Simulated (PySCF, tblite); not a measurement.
# C₄H₁₁B: bond homolysis, part 2 of 4

tblite 0.8.0 and PySCF 2.14.0. Atoms count from 0. The steps go on from the part before.

### Step 9. Single point (C₄H₁₀B radical, [CH2]B(C)CC): M06-2X/def2-TZVP

Geometry: PBE0-D3(BJ)/def2-SVP.

Job settings and geometry (Å):

```
{"job": {"kind": "sp", "xc": "M06-2X", "basis": "def2-TZVP", "grid": 3}, "charge": 0, "multiplicity": 2}
C      1.803275    -1.090464     0.190039
C      0.989175     0.123645     0.614923
B     -0.408643     0.375685    -0.083059
C     -1.215445     1.625467     0.339012
C     -0.967247    -0.612259    -1.174377
H      1.249301    -2.028087     0.356661
H      2.753241    -1.172488     0.741197
H      2.052167    -1.055548    -0.882703
H      0.795524     0.096141     1.706351
H      1.583255     1.051400     0.493048
H     -2.194060     1.879126    -0.086510
H     -0.860214     2.339192     1.093325
H     -0.998863    -1.643322    -0.779525
H     -1.962505    -0.358368    -1.567271
H     -0.262062    -0.659869    -2.024322
```

Log:

```text
coarse grid: 50624 points
cycle   1  E = -183.1746978310  dE =  3.236e-01  |g| = 2.675e-01  |ddm| = 1.790e+00
cycle   2  E = -183.1922926249  dE = -1.759e-02  |g| = 2.147e-01  |ddm| = 4.099e-01
cycle   3  E = -183.2167035427  dE = -2.441e-02  |g| = 2.949e-02  |ddm| = 2.079e-01
cycle   4  E = -183.2172936413  dE = -5.901e-04  |g| = 1.068e-02  |ddm| = 3.547e-02
cycle   5  E = -183.2173672156  dE = -7.357e-05  |g| = 3.158e-03  |ddm| = 9.947e-03
cycle   6  E = -183.2173803391  dE = -1.312e-05  |g| = 1.240e-03  |ddm| = 5.512e-03
cycle   7  E = -183.2173821303  dE = -1.791e-06  |g| = 4.357e-04  |ddm| = 1.952e-03
final grid: 168600 points
cycle   8  E = -183.2185625532  dE = -9.916e-06  |g| = 1.334e-03  |ddm| = 1.053e-02
cycle   9  E = -183.2185628569  dE = -3.037e-07  |g| = 1.213e-03  |ddm| = 1.912e-03
cycle  10  E = -183.2185635804  dE = -7.235e-07  |g| = 1.140e-04  |ddm| = 7.676e-04
cycle  11  E = -183.2185635982  dE = -1.782e-08  |g| = 4.466e-05  |ddm| = 2.088e-04
cycle  12  E = -183.2185636003  dE = -2.064e-09  |g| = 2.302e-05  |ddm| = 6.091e-05
converged SCF energy = -183.2185636003
```

Run time: 41 s. Hardware: 1 thread of Intel Xeon Platinum 8488C, shared host; peak memory 0.89 GiB.

### Step 10. Geometry optimisation with GFN2-xTB

This step treats C4H10B radical, labelled `[CH2]CB(C)C` (the label fixes atoms and charge, not where charge and spin sit).

Job settings and geometry (Å):

```
{"job": {"kind": "relax", "xc": "GFN2-xTB", "basis": "xTB"}, "charge": 0, "multiplicity": 2}
C      1.863700    -0.994800     0.020700
C      0.987500     0.179200     0.505400
B     -0.472200     0.302600     0.025600
C     -1.367300     1.531100     0.510200
C     -1.105700    -0.743300    -0.966400
H      2.850900    -0.984400     0.445900
H      1.958500    -0.959000    -1.080800
H      0.955000     0.175700     1.640800
H      1.499300     1.134000     0.313800
H     -2.318500     1.141200     0.971000
H     -1.682100     2.120200    -0.345800
H     -0.886000     2.173900     1.260200
H     -1.084200    -1.740400    -0.497900
H     -2.128200    -0.538500    -1.304600
H     -0.474700    -0.811900    -1.876100
```

Log:

```text
step      E/eV     max force
  0    -402.00334    2.781
  1    -402.19329    1.689
  2    -402.27156    0.883
  3    -402.31496    0.663
  4    -402.34520    0.428
  5    -402.35653    0.480
  6    -402.36922    0.450
  7    -402.38180    0.336
  8    -402.39078    0.246
  9    -402.39715    0.179
 10    -402.40214    0.286
 11    -402.40541    0.217
 12    -402.40686    0.097
 13    -402.40756    0.081
 14    -402.40833    0.121
 15    -402.40926    0.144
 16    -402.41008    0.093
 17    -402.41075    0.080
 18    -402.41152    0.094
 19    -402.41272    0.173
 20    -402.41432    0.195
 21    -402.41587    0.123
 22    -402.41719    0.099
 23    -402.41861    0.136
 24    -402.42034    0.218
 25    -402.42267    0.239
 26    -402.42535    0.214
 27    -402.42890    0.218
 28    -402.43300    0.229
 29    -402.44005    0.326
 30    -402.44435    0.229
 31    -402.44751    0.114
 32    -402.44912    0.170
 33    -402.44934    0.310
 34    -402.45337    0.231
 35    -402.45709    0.254
 36    -402.46158    0.260
 37    -402.46471    0.228
 38    -402.46669    0.091
 39    -402.46752    0.189
 40    -402.46888    0.083
 41    -402.46986    0.075
 42    -402.47169    0.090
 43    -402.47267    0.070
 44    -402.47369    0.112
 45    -402.47474    0.095
 46    -402.47587    0.083
 47    -402.47681    0.060
 48    -402.47753    0.055
 49    -402.47799    0.071
 50    -402.47837    0.044
 51    -402.47880    0.046
 52    -402.47946    0.055
 53    -402.47998    0.059
 54    -402.48071    0.055
 55    -402.48130    0.056
 56    -402.48165    0.044
 57    -402.48181    0.044
 58    -402.48191    0.028
 59    -402.48203    0.028
 60    -402.48221    0.022
 61    -402.48235    0.025
 62    -402.48245    0.024
 63    -402.48252    0.026
 64    -402.48258    0.031
 65    -402.48264    0.029
 66    -402.48268    0.020
 67    -402.48273    0.021
 68    -402.48277    0.016
 69    -402.48281    0.011
 70    -402.48284    0.011
 71    -402.48286    0.008
```

The steps of the relaxation: (not every step is listed)

```tsv
step	energy from step 0 (eV)	largest force (eV/Å)
0	0.0000	2.7805
1	-0.1900	1.6894
2	-0.2682	0.8831
3	-0.3116	0.6627
4	-0.3419	0.4275
5	-0.3532	0.4799
6	-0.3659	0.4501
7	-0.3785	0.3361
8	-0.3874	0.2461
13	-0.4042	0.0812
18	-0.4082	0.0937
23	-0.4153	0.1362
28	-0.4297	0.2286
33	-0.4460	0.3097
38	-0.4634	0.0909
43	-0.4693	0.0698
48	-0.4742	0.0549
53	-0.4766	0.0591
58	-0.4786	0.0280
63	-0.4792	0.0259
66	-0.4793	0.0202
67	-0.4794	0.0214
68	-0.4794	0.0162
69	-0.4795	0.0112
70	-0.4795	0.0108
71	-0.4795	0.0076
```

Close pairs (by a distance rule), those that changed most:

```tsv
bond	before (Å)	after (Å)	change (Å)
C0–C1	1.543	1.469	-0.074
C1–B2	1.541	1.603	+0.062
C1–H7	1.136	1.095	-0.041
C3–H9	1.127	1.089	-0.037
C0–H6	1.106	1.073	-0.033
C4–H14	1.109	1.089	-0.020
B2–C3	1.595	1.576	-0.019
C4–H12	1.102	1.090	-0.012
```

The next job starts from the end point, and lists it.

### Step 11. Harmonic vibrations with GFN2-xTB

Job settings and geometry (Å):

```
{"job": {"kind": "ir", "xc": "GFN2-xTB", "basis": "xTB"}, "charge": 0, "multiplicity": 2}
C      1.918016    -0.768143    -0.026766
C      1.084659     0.348363     0.438993
B     -0.462916     0.339686     0.019712
C     -1.401851     1.480855     0.567198
C     -1.021314    -0.771333    -0.942969
H      1.959649    -1.683011     0.532454
H      2.301478    -0.777364    -1.028922
H      1.126211     0.413973     1.531504
H      1.486449     1.294727     0.056734
H     -2.323043     1.073395     0.981579
H     -1.710400     2.126837    -0.255270
H     -0.946769     2.115572     1.323938
H     -0.852856    -1.761399    -0.520551
H     -2.081503    -0.680237    -1.167428
H     -0.479797    -0.766343    -1.888229
```

Log:

```text
mode    cm-1     km/mol
  1      19.9      1.76
  2      45.7      0.45
  3      80.3      4.92
  4     167.3      0.05
  5     189.3      0.30
  6     283.9      0.08
  7     312.8      0.04
  8     372.5     11.16
  9     509.6     47.15
 10     631.7      8.97
 11     671.7      0.34
 12     712.3      0.15
 13     850.0     55.02
 14     859.1     49.58
 15     865.6      2.50
 16     944.6     99.41
 17    1104.8    152.57
 18    1138.1    119.43
 19    1155.2     85.63
 20    1203.7     15.02
 21    1231.3     72.88
 22    1382.4     47.13
 23    1388.1     13.77
 24    1405.9      9.89
 25    1442.9      5.07
 26    1480.7      0.98
 27    1485.5      1.53
 28    1487.2      1.86
 29    1494.2      0.62
 30    2901.7     36.55
 31    2923.4     33.49
 32    2997.7     13.94
 33    3004.0     38.36
 34    3017.2     13.08
 35    3021.1     26.48
 36    3034.2     21.18
 37    3035.5     61.34
 38    3125.5     38.07
 39    3161.0     55.85
ZPE 329.797  H(298)-E 355.112  G(298)-E 244.249 kJ/mol  S 371.84 J/(mol K)
```

The strongest bands and the atoms that carry them (share of the mass-weighted mode):

```tsv
cm⁻¹	km/mol	atoms
850	55.0	H14 18 %, B2 13 %, H13 11 %
945	99.4	H6 16 %, H5 16 %, B2 14 %, H8 12 %
1105	152.6	B2 57 %, C3 11 %
1138	119.4	B2 39 %, H8 11 %
1155	85.6	C1 36 %, C0 26 %, B2 15 %
1231	72.9	H7 51 %, C1 16 %, B2 14 %, H8 11 %
3036	61.3	H11 48 %, H13 43 %
3161	55.9	H5 45 %, H6 45 %, C0 10 %
```

### Step 12. Geometry optimisation at PBE0-D3(BJ)/def2-SVP

This step treats C4H10B radical, labelled `[CH2]CB(C)C` (the label fixes atoms and charge, not where charge and spin sit).

The job, as its differences from that of step 11:

```diff
@@ -1,2 +1,2 @@
-{"job": {"kind": "ir", "xc": "GFN2-xTB", "basis": "xTB"}, "charge": 0, "multiplicity": 2}
+{"job": {"xc": "PBE0", "basis": "def2-SVP", "d3": "d3bj", "grid": 1, "kind": "geom"}, "charge": 0, "multiplicity": 2}
 C      1.918016    -0.768143    -0.026766
```

Log:

```text
step   0  E = -182.88553785  max force = 0.013582
step   1  E = -182.88783435  max force = 0.002815
step   2  E = -182.88788856  max force = 0.000260
step   3  E = -182.88790678  max force = 0.000476
step   4  E = -182.88792165  max force = 0.000669
step   5  E = -182.88792665  max force = 0.000421
optimisation converged
```

Run time: 39 s. Hardware: 1 thread of Intel Xeon Platinum 8488C, shared host.

Along the way:

```tsv
step	energy from step 0 (eV)	largest force component (eV/Å)
0	0.0000	0.6984
1	-0.0625	0.1448
2	-0.0640	0.0134
3	-0.0645	0.0245
4	-0.0649	0.0344
5	-0.0650	0.0216
```

Close pairs (by a distance rule), those that changed most:

```tsv
bond	before (Å)	after (Å)	change (Å)
C0–H6	1.073	1.093	+0.020
C0–H5	1.073	1.093	+0.020
C3–H9	1.089	1.105	+0.016
C4–H14	1.089	1.105	+0.015
C4–H12	1.090	1.105	+0.015
C1–H8	1.097	1.111	+0.015
C3–H10	1.090	1.104	+0.014
C3–H11	1.087	1.100	+0.013
```

The final coordinates are the input of the step that follows.

```tsv
at the end point	value
point group (found at 0.08 Å tolerance)	C1
rotational constants (GHz, main isotopes)	7.006, 3.368, 2.412
dipole moment (D)	0.49
⟨S²⟩	0.755
```

### Step 13. Single point (C4H10B radical, [CH2]CB(C)C): M06-2X/def2-TZVP

Geometry: PBE0-D3(BJ)/def2-SVP.

Job settings and geometry (Å):

```
{"job": {"kind": "sp", "xc": "M06-2X", "basis": "def2-TZVP", "grid": 3}, "charge": 0, "multiplicity": 2}
C      1.890833    -0.865206     0.034378
C      1.045451     0.251742     0.510461
B     -0.459754     0.355545     0.003100
C     -1.375409     1.497249     0.579268
C     -1.010578    -0.653545    -1.066076
H      1.979831    -1.792289     0.605624
H      2.330525    -0.850736    -0.966109
H      1.003414     0.294703     1.615925
H      1.475803     1.235860     0.224771
H     -2.258371     1.042336     1.063393
H     -1.787039     2.097184    -0.251551
H     -0.892581     2.174666     1.299134
H     -0.888565    -1.685737    -0.692344
H     -2.058286    -0.501299    -1.363316
H     -0.375518    -0.612441    -1.969071
```

Log:

```text
coarse grid: 50624 points
cycle   1  E = -183.1643786179  dE =  3.579e-01  |g| = 2.720e-01  |ddm| = 1.827e+00
cycle   2  E = -183.1867736792  dE = -2.240e-02  |g| = 2.028e-01  |ddm| = 4.242e-01
cycle   3  E = -183.2081732764  dE = -2.140e-02  |g| = 2.829e-02  |ddm| = 2.067e-01
cycle   4  E = -183.2089164423  dE = -7.432e-04  |g| = 7.753e-03  |ddm| = 4.932e-02
cycle   5  E = -183.2089854448  dE = -6.900e-05  |g| = 4.883e-03  |ddm| = 1.310e-02
cycle   6  E = -183.2090078865  dE = -2.244e-05  |g| = 9.658e-04  |ddm| = 8.406e-03
cycle   7  E = -183.2090093726  dE = -1.486e-06  |g| = 3.276e-04  |ddm| = 2.612e-03
final grid: 168600 points
cycle   8  E = -183.2099509979  dE = -9.286e-06  |g| = 1.074e-03  |ddm| = 9.941e-03
cycle   9  E = -183.2099513454  dE = -3.476e-07  |g| = 8.826e-04  |ddm| = 1.834e-03
cycle  10  E = -183.2099517317  dE = -3.862e-07  |g| = 1.104e-04  |ddm| = 6.903e-04
cycle  11  E = -183.2099517490  dE = -1.739e-08  |g| = 3.375e-05  |ddm| = 2.290e-04
cycle  12  E = -183.2099517505  dE = -1.484e-09  |g| = 1.624e-05  |ddm| = 5.183e-05
converged SCF energy = -183.2099517505
```

It took 42 s on 1 thread of Intel Xeon Platinum 8488C, shared host; peak memory 1 GiB.

### Step 14. Geometry optimisation with GFN2-xTB

This step treats C₂H₅ radical, labelled `[CH2]C` (the label fixes atoms and charge, not where charge and spin sit).

Job settings and geometry (Å):

```
{"job": {"kind": "relax", "xc": "GFN2-xTB", "basis": "xTB"}, "charge": 0, "multiplicity": 2}
C      1.863700    -0.994800     0.020700
C      0.987500     0.179200     0.505400
H      1.411700    -1.968300     0.281500
H      2.859400    -0.968100     0.434100
H      1.954800    -0.968700    -1.058500
H      0.932500     0.164900     1.627000
H      1.490700     1.146600     0.304000
```

Log:

```text
step      E/eV     max force
  0    -182.79878    3.500
  1    -183.00475    2.089
  2    -183.12995    0.788
  3    -183.17705    0.670
  4    -183.21074    0.579
  5    -183.22306    0.614
  6    -183.23791    0.487
  7    -183.25107    0.329
  8    -183.26262    0.281
  9    -183.27004    0.264
 10    -183.27394    0.140
 11    -183.27575    0.115
 12    -183.27694    0.099
 13    -183.27763    0.061
 14    -183.27783    0.025
 15    -183.27789    0.020
 16    -183.27794    0.018
 17    -183.27797    0.017
 18    -183.27798    0.007
```

Along the way:

```tsv
step	energy from step 0 (eV)	largest force (eV/Å)
0	0.0000	3.4995
1	-0.2060	2.0890
2	-0.3312	0.7881
3	-0.3783	0.6701
4	-0.4120	0.5789
5	-0.4243	0.6145
6	-0.4391	0.4868
7	-0.4523	0.3294
8	-0.4638	0.2806
9	-0.4713	0.2642
10	-0.4752	0.1398
11	-0.4770	0.1148
12	-0.4782	0.0986
13	-0.4788	0.0612
14	-0.4791	0.0247
15	-0.4791	0.0205
16	-0.4792	0.0180
17	-0.4792	0.0175
18	-0.4792	0.0073
```

Distances of close pairs at the start and the end, largest changes first:

```tsv
bond	before (Å)	after (Å)	change (Å)
C0–C1	1.543	1.471	-0.072
C1–H5	1.123	1.072	-0.051
C1–H6	1.109	1.072	-0.037
C0–H3	1.078	1.100	+0.021
C0–H2	1.105	1.090	-0.015
C0–H4	1.083	1.090	+0.007
```

The final coordinates are the input of the step that follows.

### Step 15. Harmonic vibrations with GFN2-xTB

Job settings and geometry (Å):

```
{"job": {"kind": "ir", "xc": "GFN2-xTB", "basis": "xTB"}, "charge": 0, "multiplicity": 2}
C      1.891662    -0.985739     0.038722
C      1.249071     0.192946     0.639250
H      1.375109    -1.903305     0.319445
H      2.932149    -1.091108     0.378854
H      1.925016    -0.906300    -1.047905
H      0.767657     0.123714     1.594627
H      1.359713     1.160747     0.191268
```

Log:

```text
mode    cm-1     km/mol
  1      80.1      0.85
  2     451.1     50.83
  3     829.9      5.31
  4     980.3      2.41
  5    1142.0      5.39
  6    1161.8      5.52
  7    1381.3      0.83
  8    1412.0      8.69
  9    1469.1      3.67
 10    1472.6      4.79
 11    2851.0     28.22
 12    2995.7     21.38
 13    3004.4     35.22
 14    3138.0     24.86
 15    3178.2     44.89
ZPE 152.807  H(298)-E 165.908  G(298)-E 89.377 kJ/mol  S 256.69 J/(mol K)
```

Which atoms move in the most intense modes:

```tsv
cm⁻¹	km/mol	atoms
451	50.8	H6 39 %, H5 38 %, C1 20 %
1162	5.5	C0 20 %, H2 19 %, H4 18 %, C1 15 %
1412	8.7	H5 27 %, H6 26 %, H3 12 %, H4 10 %
2851	28.2	H3 92 %
2996	21.4	H4 68 %, H2 27 %
3004	35.2	H2 66 %, H4 25 %
3138	24.9	H6 49 %, H5 47 %
3178	44.9	H5 46 %, H6 43 %, C1 10 %
```

### Step 16. Geometry optimisation at PBE0-D3(BJ)/def2-SVP

This step treats C₂H₅ radical, labelled `[CH2]C` (the label fixes atoms and charge, not where charge and spin sit).

The job, as its differences from that of step 15:

```diff
@@ -1,2 +1,2 @@
-{"job": {"kind": "ir", "xc": "GFN2-xTB", "basis": "xTB"}, "charge": 0, "multiplicity": 2}
+{"job": {"xc": "PBE0", "basis": "def2-SVP", "d3": "d3bj", "grid": 1, "kind": "geom"}, "charge": 0, "multiplicity": 2}
 C      1.891662    -0.985739     0.038722
```

Log:

```text
step   0  E = -78.99760199  max force = 0.014264
step   1  E = -78.99863624  max force = 0.002633
step   2  E = -78.99864834  max force = 0.000082
optimisation converged
```

Run time: 2.8 s. Hardware: 1 thread of Intel Xeon Platinum 8488C, shared host.

The steps of the relaxation:

```tsv
step	energy from step 0 (eV)	largest force component (eV/Å)
0	0.0000	0.7335
1	-0.0281	0.1354
2	-0.0285	0.0042
```

Distances of close pairs at the start and the end, largest changes first:

```tsv
bond	before (Å)	after (Å)	change (Å)
C1–H5	1.072	1.093	+0.021
C1–H6	1.072	1.093	+0.021
C0–H2	1.090	1.102	+0.012
C0–H4	1.090	1.102	+0.012
C0–C1	1.471	1.482	+0.011
C0–H3	1.100	1.110	+0.010
```

Where it ended (Å):

```xyz
7
charge 0, multiplicity 2
C     1.8933   -0.9869    0.0368
C     1.2391    0.1974    0.6407
H     1.3814   -1.9246    0.3063
H     2.9441   -1.0994    0.3753
H     1.9307   -0.9230   -1.0627
H     0.7566    0.1364    1.6196
H     1.3541    1.1900    0.1974
```

```tsv
at the end point	value
point group (found at 0.08 Å tolerance)	Cs
rotational constants (GHz, main isotopes)	102.4, 22.783, 21.087
dipole moment (D)	0.30
⟨S²⟩	0.755
```

### Step 17. Optimising the geometry with GFN2-xTB

This step treats C₂H₆B radical, labelled `C[B]C` (the label fixes atoms and charge, not where charge and spin sit).

Job settings and geometry (Å):

```
{"job": {"kind": "relax", "xc": "GFN2-xTB", "basis": "xTB"}, "charge": 0, "multiplicity": 2}
B     -0.473400     0.304100     0.017100
C     -1.375500     1.525100     0.507800
C     -1.085000    -0.747100    -0.974500
H     -2.311600     1.158500     0.945100
H     -1.678400     2.120300    -0.327600
H     -0.888600     2.178900     1.251500
H     -1.072600    -1.736900    -0.525500
H     -2.124100    -0.527500    -1.290700
H     -0.458200    -0.835700    -1.877900
```

Log:

```text
step      E/eV     max force
  0    -230.08902    1.208
  1    -230.12265    0.578
  2    -230.13167    0.250
  3    -230.13592    0.215
  4    -230.13735    0.098
  5    -230.13837    0.096
  6    -230.13909    0.080
  7    -230.13949    0.059
  8    -230.13977    0.058
  9    -230.14016    0.082
 10    -230.14062    0.083
 11    -230.14103    0.071
 12    -230.14131    0.074
 13    -230.14157    0.068
 14    -230.14192    0.087
 15    -230.14231    0.085
 16    -230.14261    0.051
 17    -230.14279    0.046
 18    -230.14293    0.040
 19    -230.14303    0.037
 20    -230.14308    0.017
 21    -230.14309    0.006
 22    -230.12190    0.793
 23    -230.13979    0.352
 24    -230.14508    0.229
 25    -230.14601    0.136
 26    -230.14644    0.056
 27    -230.14655    0.042
 28    -230.14665    0.021
 29    -230.14668    0.016
 30    -230.14672    0.026
 31    -230.14675    0.027
 32    -230.14677    0.019
 33    -230.14679    0.012
 34    -230.14681    0.013
 35    -230.14682    0.013
 36    -230.14684    0.020
 37    -230.14688    0.028
 38    -230.14695    0.035
 39    -230.14706    0.040
 40    -230.14716    0.032
 41    -230.14725    0.032
 42    -230.14733    0.036
 43    -230.14744    0.039
 44    -230.14758    0.046
 45    -230.14773    0.045
 46    -230.14787    0.030
 47    -230.14802    0.040
 48    -230.14819    0.045
 49    -230.14832    0.037
 50    -230.14839    0.025
 51    -230.14843    0.020
 52    -230.14845    0.025
 53    -230.14848    0.021
 54    -230.14850    0.014
 55    -230.14853    0.018
 56    -230.14857    0.029
 57    -230.14863    0.036
 58    -230.14868    0.029
 59    -230.14872    0.016
 60    -230.14874    0.012
 61    -230.14875    0.011
 62    -230.14876    0.009
```

Step by step: (not every step is listed)

```tsv
step	energy from step 0 (eV)	largest force (eV/Å)
0	0.0000	1.2082
1	-0.0336	0.5778
2	-0.0427	0.2496
3	-0.0469	0.2146
4	-0.0483	0.0982
5	-0.0494	0.0963
6	-0.0501	0.0802
7	-0.0505	0.0588
8	-0.0507	0.0576
12	-0.0523	0.0736
16	-0.0536	0.0512
20	-0.0541	0.0174
24	-0.0561	0.2286
28	-0.0576	0.0213
32	-0.0577	0.0191
36	-0.0578	0.0197
40	-0.0581	0.0315
44	-0.0586	0.0461
48	-0.0592	0.0455
52	-0.0594	0.0252
56	-0.0596	0.0285
57	-0.0596	0.0359
58	-0.0597	0.0287
59	-0.0597	0.0164
60	-0.0597	0.0117
61	-0.0597	0.0114
62	-0.0597	0.0091
```

Close pairs (by a distance rule), those that changed most:

```tsv
bond	before (Å)	after (Å)	change (Å)
B0–C1	1.595	1.562	-0.033
C1–H4	1.070	1.092	+0.023
C2–H7	1.108	1.093	-0.015
C1–H5	1.103	1.090	-0.014
C2–H8	1.103	1.090	-0.013
B0–C2	1.569	1.562	-0.007
C2–H6	1.087	1.092	+0.005
C1–H3	1.096	1.093	-0.003
```

The end geometry stands in the next job.

### Step 18. Vibrational analysis with GFN2-xTB

Job settings and geometry (Å):

```
{"job": {"kind": "ir", "xc": "GFN2-xTB", "basis": "xTB"}, "charge": 0, "multiplicity": 2}
B     -0.510378     0.442168    -0.181817
C     -1.389376     1.510809     0.543389
C     -1.071375    -0.768017    -0.994300
H     -2.333136     1.101605     0.914139
H     -1.650320     2.277957    -0.189135
H     -0.909578     2.030047     1.372800
H     -1.259400    -1.579441    -0.287743
H     -2.026835    -0.548275    -1.478218
H     -0.404670    -1.173059    -1.755086
```

Log:

```text
mode    cm-1     km/mol
  1      88.0      1.18
  2      92.6      2.90
  3     280.1      0.01
  4     679.0      0.10
  5     710.7     59.04
  6     817.2      2.39
  7     831.0     15.66
  8    1007.8     68.65
  9    1147.8    152.16
 10    1368.2     23.49
 11    1374.4      6.53
 12    1465.8      1.42
 13    1466.7      1.94
 14    1489.6      4.49
 15    1490.7      0.04
 16    2932.9      4.43
 17    2940.3     74.56
 18    2974.2     13.97
 19    2975.6     33.98
 20    3001.0     55.35
 21    3003.0     24.08
ZPE 192.220  H(298)-E 208.490  G(298)-E 122.789 kJ/mol  S 287.44 J/(mol K)
```

Which atoms move in the most intense modes:

```tsv
cm⁻¹	km/mol	atoms
711	59.0	H4 21 %, H6 21 %, H3 12 %, H7 12 %
1008	68.7	B0 33 %, H7 15 %, H3 14 %, C1 11 %
1148	152.2	B0 67 %, C2 12 %, C1 12 %
1368	23.5	H6 17 %, H7 15 %, H4 14 %, H3 13 %
2940	74.6	H7 50 %, H3 41 %
2976	34.0	H6 77 %
3001	55.4	H5 78 %
3003	24.1	H8 78 %
```

(Continued in part 3 of 4.)
